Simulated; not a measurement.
Input (CCSD(T)/cc-pVTZ):

Input:
```yaml
crystal:
  periodic: [false, false, false]
  atoms:
    - {symbol: C, position_ang: [-0.15861997, -0.44840327, 0.84420222]}
    - {symbol: N, position_ang: [-0.05110176, 0.87639105, 0.02017386]}
    - {symbol: C, position_ang: [-0.06304151, -0.43537575, -0.65724438]}
    - {symbol: H, position_ang: [0.92160219, 1.19925050, -0.01676903]}
    - {symbol: H, position_ang: [-0.95121643, -0.63771648, -1.26523745]}
    - {symbol: H, position_ang: [0.86217217, -0.68803607, 1.21639129]}
    - {symbol: H, position_ang: [0.85512331, -0.70556113, -1.19734895]}
basis:
  gaussian:
    orbitals: cc-pVTZ
total_charge: -1
magnetization: {spin_polarized: false}
correlation: {method: ccsd_t, electrons: outside_noble_gas}
```

Output:

```
Functional definition: HF
integrals: 0.33 GiB planned
841 factors; integrals over basis functions are off by at most 1.1e-3 eV
mean field: 0.35 GiB planned
mean field evaluation 1: about -3601.0948 eV, gradient 2.2e1 eV
mean field evaluation 2: about -3601.0983 eV, gradient 2.2e1 eV
mean field evaluation 4: about -3602.6717 eV, gradient 3.3e0 eV
mean field evaluation 8: about -3602.7183 eV, gradient 1.5e-1 eV
mean field evaluation 16: about -3602.7095 eV, gradient 8.7e-1 eV
mean field -3602.71851089 eV, -132.3974632647 hartree, gradient 9.8e-6 eV, S^2 0.000000; 0 other end points of the search recorded, 0 dependent functions left out
3 core orbitals not correlated
reference -3602.71851089 eV, -132.3974632647 hartree; 9, 9 occupied and 134, 134 virtual orbitals, 841 factors
second order -15.37298282 eV of doubles, -0.00000000 eV of singles
coupled cluster: 0.91 GiB planned
cycle   1  -15.41798539 eV  change   -4.5e-2 eV  update   8.2e-2
cycle   2  -15.82491632 eV  change   -4.1e-1 eV  update   2.4e-2
cycle   3  -15.89399073 eV  change   -6.9e-2 eV  update   1.1e-2
cycle   4  -15.88881545 eV  change    5.2e-3 eV  update   3.4e-3
cycle   5  -15.89049307 eV  change   -1.7e-3 eV  update   2.2e-3
cycle   6  -15.89059691 eV  change   -1.0e-4 eV  update   9.9e-4
cycle   7  -15.89002259 eV  change    5.7e-4 eV  update   4.3e-4
cycle   8  -15.89007517 eV  change   -5.3e-5 eV  update   1.6e-4
cycle   9  -15.89008461 eV  change   -9.4e-6 eV  update   6.5e-5
cycle  10  -15.89005681 eV  change    2.8e-5 eV  update   2.9e-5
cycle  11  -15.89009337 eV  change   -3.7e-5 eV  update   1.4e-5
cycle  12  -15.89009057 eV  change    2.8e-6 eV  update   4.6e-6
perturbative correction -0.73482037 eV, -0.0270041505 hartree
Total energy: -3619.34342182 eV, -133.0084174729 hartree
```

It need not be the lowest isomer of its formula. Whether it binds its extra electron was not tested at this geometry.
